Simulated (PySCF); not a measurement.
Order these species by their calculated properties.

Species are written as SMILES; each is one conformer at its optimised geometry, gas phase, non-relativistic unless stated; the electronic structure was computed with PySCF and density fitting.

The conformers computed, where there is a choice (atom-mapped SMILES and torsion angles):
- `[CH3:1][Si@@H:2]1[CH:3]=[CH:4][O:5][C@H:6]1[CH2:7][Cl:8]`: O5–C6–C7–Cl8 180°
- `[CH:1]#[C:2][P:3]([CH2:4][SiH3:5])[C:6]([CH3:7])([CH3:8])[CH3:9]`: C2–P3–C4–Si5 -79°, C2–P3–C6–C7 -53°
- `[CH2:1]=[N:2][C@@H:3]1[CH2:4][Si@H:5]([C:6]([NH2:7])=[O:8])[O:9]1`: C1–N2–C3–C4 115°, C4–Si5–C6–N7 -63°, H–N7–C6–Si5 -178°, H–N7–C6–Si5 -6°
- `[H]/[N:1]=[CH:2]\[CH2:3][c:4]1[cH:5][cH:6][cH:7][cH:8][n:9]1`: N1–C2–C3–C4 -118°, C2–C3–C4–C5 87°
- `[NH2:1]/[CH:2]=[CH:3]/[CH:4]=[CH:5]/[CH:6]=[NH2+:7]`: C2–C3–C4–C5 180°, C4–C5–C6–N7 180°, H–N1–C2–C3 0°, H–N1–C2–C3 180°

The conformers of `[H]/N=C/C(=C)[Si@H](O)[SiH2]NC`, `N#C[Si@@H]1[SiH2]CC[C@@H]1F` and `OCCC/P=P/CCP` aren't listed.

Problem. Rank by dipole moment, lowest first (PBE0/pcSseg-1 at GFN2-xTB geometries).
A. `C=N[C@@H]1C[Si@H](C(N)=O)O1`
B. `C#CP(C[SiH3])C(C)(C)C`
C. `c1cc(C/C=N\[H])ncc1`
D. `C#CC1=C2C(=O)OCC2=CC=C1`
E. `C[Si@@H]1C=CO[C@H]1CCl`

Solution. E (1.24 D), B (1.62 D), A (2.80 D), C (3.17 D), D (5.09 D).

Problem. Give the two extremes of that set in atomic units.

Solution. `C[Si@@H]1C=CO[C@H]1CCl`: 0.49 au; `C#Cc1cccc2c1C(=O)OC2`: 2.00 au.

Problem. Rank by HOMO–LUMO gap, highest first (PBE0/pcSseg-1 at GFN2-xTB geometries).
A. `C#CP(C[SiH3])C(C)(C)C`
B. `C[Si@@H]1C=CO[C@H]1CCl`
C. `[H]/N=C/C(=C)[Si@H](O)[SiH2]NC`
D. `N/C=C/C=C/C=[NH2+]`

Solution. B (6.92 eV), A (6.67 eV), C (5.19 eV), D (4.06 eV).

Problem. Rank by HOMO energy, lowest first (PBE0/pcSseg-1 at GFN2-xTB geometries).
A. `C#Cc1cccc2c1C(=O)OC2`
B. `OCCC/P=P/CCP`
C. `C#CP(C[SiH3])C(C)(C)C`
D. `C(/C=N/[H])(=C)[Si@@H]([SiH2]NC)O`
E. `N/C=C/C=C/C=[NH2+]`
F. `C[Si@@H]1C=CO[C@H]1CCl`
G. `C=N[C@@H]1C[Si@H](C(N)=O)O1`
H. `N#C[Si@@H]1[SiH2]CC[C@@H]1F`

Solution. E (-10.29 eV), H (-8.20 eV), A (-7.32 eV), G (-7.10 eV), B (-6.93 eV), F (-6.78 eV), C (-6.66 eV), D (-6.48 eV).

Problem. By how much do the two ends of that ranking differ?

Solution. By 3.81 eV, between `[H]/N=C/C(=C)[Si@H](O)[SiH2]NC` and `N/C=C/C=C/C=[NH2+]`.

Timing: 9 timed runs behind this (PBE0/pcSseg-1 NMR shielding; inputs of 16 to 24 atoms) took 15 s to 2 min of wall time each (median 74 s), on one thread of various AMD EPYC, Arm Neoverse and Intel Xeon processors (where recorded). Some hosts were shared with other jobs.
